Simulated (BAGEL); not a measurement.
# B3LYP/6-31G(d) (density fitting with qzvpp-jkfit, spherical functions) run of [C4H5]+ (SMILES C[c+]1cc1)

What is the energy change on altering one bond length of [C4H5]+ at B3LYP/6-31G* (density fitting with qzvpp-jkfit, spherical functions)? 

The results are computed with BAGEL 1.2.2.

### Step 1. The structure to begin with

[C4H5]+ has 9 atoms, charge +1, and is taken as a singlet. As SMILES, `C[c+]1cc1`. The coordinates come from a GFN2-xTB relaxation.

Bond lengths: C1–C2 1.424 Å, C2–C3 1.394 Å, C2–C4 1.394 Å, C3–C4 1.364 Å, C1–H5 1.098 Å, C1–H6 1.091 Å, C1–H7 1.091 Å, C3–H8 1.069 Å, C4–H9 1.069 Å. Some angles: C1–C2–C3 150.7°, C1–C2–C4 150.7°, C3–C2–C4 58.6°, C2–C3–C4 60.7°, C2–C4–C3 60.7°, C2–C1–H5 107.7°, C2–C1–H6 111.9°, C2–C1–H7 112.0°, C2–C3–H8 150.3°, C4–C3–H8 149.0°.

### Step 2. A single-point energy at B3LYP/6-31G(d) (density fitting with qzvpp-jkfit, spherical functions)

calc.json

```json
{ "bagel" : [

{
  "title" : "molecule",
  "basis" : "6-31gs.json",
  "df_basis" : "qzvpp-jkfit",
  "angstrom" : true,
  "geometry" : [
    { "atom" : "C", "xyz" : [    0.287760,    1.056530,   -0.748320 ] },
    { "atom" : "C", "xyz" : [   -0.012710,   -0.072660,    0.066140 ] },
    { "atom" : "C", "xyz" : [    0.288920,   -1.353180,    0.528330 ] },
    { "atom" : "C", "xyz" : [   -0.826680,   -0.720820,    0.994510 ] },
    { "atom" : "H", "xyz" : [   -0.218800,    0.916560,   -1.712850 ] },
    { "atom" : "H", "xyz" : [   -0.108220,    1.980620,   -0.324400 ] },
    { "atom" : "H", "xyz" : [    1.354140,    1.132640,   -0.964490 ] },
    { "atom" : "H", "xyz" : [    0.925720,   -2.212240,    0.535820 ] },
    { "atom" : "H", "xyz" : [   -1.690120,   -0.727440,    1.625270 ] }
  ]
},
{ "title" : "ks", "xc_func" : "b3lyp", "charge" : 1 },
{ "title" : "print", "file" : "orbitals.molden", "orbitals" : true }

]}
```

The basis set 6-31G* is read from a file made from the Basis Set Exchange's data (not shown).

Command:

```console
$ BAGEL_NUM_THREADS=1 BAGEL calc.json > calc.out
```

The program printed:

```text
* using 1 threads per process

  ===============================================================
  ===============================================================

  *** Geometry ***

  { "atom" : "C", "xyz" : [      0.543788,      1.996552,     -1.414120 ] },
  { "atom" : "C", "xyz" : [     -0.024018,     -0.137308,      0.124986 ] },
  { "atom" : "C", "xyz" : [      0.545980,     -2.557140,      0.998399 ] },
  { "atom" : "C", "xyz" : [     -1.562199,     -1.362152,      1.879352 ] },
  { "atom" : "H", "xyz" : [     -0.413472,      1.732047,     -3.236817 ] },
  { "atom" : "H", "xyz" : [     -0.204506,      3.742829,     -0.613027 ] },
  { "atom" : "H", "xyz" : [      2.558954,      2.140379,     -1.822622 ] },
  { "atom" : "H", "xyz" : [      1.749357,     -4.180528,      1.012553 ] },
  { "atom" : "H", "xyz" : [     -3.193864,     -1.374662,      3.071315 ] },

  Number of auxiliary basis functions:      390

  Since a DF basis is specified, we compute 2- and 3-index integrals:
    o Being stored without compression. Storage requirement is 0.014 GB

  Number of basis functions:       66
  Number of electrons      :       29

    * METHOD: MOLECULE                             0.11

  *** Kohn-Sham DFT ***

    * Removing 16430 points whose weight is below 1.00e-10
    * Grid points: 117724

  === Nuclear Repulsion ===
   102.7254451263

       - DIIS with orbital gradients will be used.

  === KS iteration (b3lyp / 6-31gs.json) ===
      0       -124.32867957          0.18231058           0.20
      1       -122.27072064          0.16411483           0.20
      2       -120.90556831          0.19385834           0.20
      3       -145.31660383          0.13295928           0.20
      4       -154.88119208          0.02677412           0.19
      5       -154.81282087          0.02947560           0.20
      6       -154.96042009          0.01973202           0.20
      7       -155.00024645          0.01511186           0.20
      8       -155.06732704          0.00464296           0.20
      9       -155.07328427          0.00086392           0.20
     10       -155.07348444          0.00014788           0.20
     11       -155.07348428          0.00015297           0.20
     12       -155.07349051          0.00001978           0.20
     13       -155.07349060          0.00000385           0.20
     14       -155.07349061          0.00000045           0.20
     15       -155.07349061          0.00000027           0.20
     16       -155.07349061          0.00000005           0.20
     17       -155.07349061          0.00000002           0.20
     18       -155.07349061          0.00000002           0.20
     19       -155.07349061          0.00000000           0.20
    * SCF iteration converged.

    * Permanent dipole moment:
           (    0.135301,     0.404067,    -0.235139) a.u.

    * METHOD: KS                                   4.41

    * METHOD: PRINT                                0.01

  ===============================================================
```

Wall time 4.8 s (1 thread of Arm Neoverse V2, shared host); peak memory 0.35 GiB.

### Step 3. The distorted shape, same level

dft.json

```json
{ "bagel" : [

{
  "title" : "molecule",
  "basis" : "6-31gs.json",
  "df_basis" : "qzvpp-jkfit",
  "angstrom" : "true",
  "geometry" : [
    { "atom" : "C", "xyz" : [    0.546786,    1.058516,   -0.937544 ] },
    { "atom" : "C", "xyz" : [    0.246316,   -0.070674,   -0.123084 ] },
    { "atom" : "C", "xyz" : [    0.547946,   -1.351194,    0.339106 ] },
    { "atom" : "C", "xyz" : [   -0.567654,   -0.718834,    0.805286 ] },
    { "atom" : "H", "xyz" : [    0.040226,    0.918546,   -1.902074 ] },
    { "atom" : "H", "xyz" : [    0.150806,    1.982606,   -0.513624 ] },
    { "atom" : "H", "xyz" : [    1.613166,    1.134626,   -1.153714 ] },
    { "atom" : "H", "xyz" : [    1.184746,   -2.210254,    0.346596 ] },
    { "atom" : "H", "xyz" : [   -1.690120,   -0.727440,    1.625270 ] }
  ]
},
{ "title" : "ks", "xc_func" : "b3lyp", "charge" : 1 },
{ "title" : "print", "file" : "orbitals.molden", "orbitals" : "true" }

]}
```

The basis set 6-31G* is read from a file made from the Basis Set Exchange's data (not shown).

Command:

```console
$ BAGEL_NUM_THREADS=1 BAGEL dft.json > dft.out
```

The program printed:

```text
* using 1 threads per process

  ===============================================================
  ===============================================================

  *** Geometry ***

  { "atom" : "C", "xyz" : [      1.033276,      2.000305,     -1.771701 ] },
  { "atom" : "C", "xyz" : [      0.465470,     -0.133555,     -0.232595 ] },
  { "atom" : "C", "xyz" : [      1.035468,     -2.553387,      0.640817 ] },
  { "atom" : "C", "xyz" : [     -1.072711,     -1.358399,      1.521770 ] },
  { "atom" : "H", "xyz" : [      0.076016,      1.735800,     -3.594399 ] },
  { "atom" : "H", "xyz" : [      0.284982,      3.746582,     -0.970609 ] },
  { "atom" : "H", "xyz" : [      3.048442,      2.144132,     -2.180203 ] },
  { "atom" : "H", "xyz" : [      2.238845,     -4.176775,      0.654972 ] },
  { "atom" : "H", "xyz" : [     -3.193864,     -1.374662,      3.071315 ] },

  Number of auxiliary basis functions:      390

  Since a DF basis is specified, we compute 2- and 3-index integrals:
    o Being stored without compression. Storage requirement is 0.014 GB

  Number of basis functions:       66
  Number of electrons      :       29

    * METHOD: MOLECULE                             0.11

  *** Kohn-Sham DFT ***

    * Removing 16088 points whose weight is below 1.00e-10
    * Grid points: 118066

  === Nuclear Repulsion ===
   101.6301973220

       - DIIS with orbital gradients will be used.

  === KS iteration (b3lyp / 6-31gs.json) ===
      0       -124.31018764          0.18161612           0.21
      1       -121.85923904          0.16247179           0.20
      2       -120.15761749          0.19090032           0.20
      3       -145.34886362          0.13466711           0.20
      4       -154.80525656          0.02913719           0.20
      5       -154.57123648          0.03961491           0.20
      6       -154.69296724          0.03445484           0.20
      7       -155.00594235          0.01083030           0.20
      8       -155.03302461          0.00382516           0.20
      9       -155.03667351          0.00108754           0.20
     10       -155.03696989          0.00018475           0.20
     11       -155.03697323          0.00015239           0.20
     12       -155.03697860          0.00005115           0.20
     13       -155.03697934          0.00000828           0.20
     14       -155.03697935          0.00000531           0.20
     15       -155.03697936          0.00000256           0.20
     16       -155.03697936          0.00000034           0.20
     17       -155.03697936          0.00000012           0.20
     18       -155.03697936          0.00000012           0.20
     19       -155.03697936          0.00000001           0.20
     20       -155.03697936          0.00000000           0.20
    * SCF iteration converged.

    * Permanent dipole moment:
           (    0.233673,     0.408730,    -0.311031) a.u.

    * METHOD: KS                                   4.74

    * METHOD: PRINT                                0.01

  ===============================================================
```

Wall time 5.1 s (1 thread of Arm Neoverse V2, shared host); peak memory 0.35 GiB.

### Step 4. Results

At B3LYP/6-31G* (density fitting with qzvpp-jkfit, spherical functions):

```
                                                         quantity          value
                                        first shape: total energy  -155.07349 Eh
                                         first shape: HOMO energy      -15.48 eV
                                         first shape: LUMO energy       -7.27 eV
                                       first shape: HOMO–LUMO gap        8.22 eV
                                    distorted shape: total energy  -155.03698 Eh
                                     distorted shape: HOMO energy      -15.25 eV
                                     distorted shape: LUMO energy       -7.12 eV
                                   distorted shape: HOMO–LUMO gap        8.14 eV
energy change with the C4–H9 bond stretched from 1.069 to 1.390 Å       0.994 eV
```

In words: With the C4–H9 bond stretched from 1.069 to 1.390 Å the energy rises by 0.99 eV (95.9 kJ/mol). The first shape isn't relaxed at this level, so the change isn't measured from a minimum.
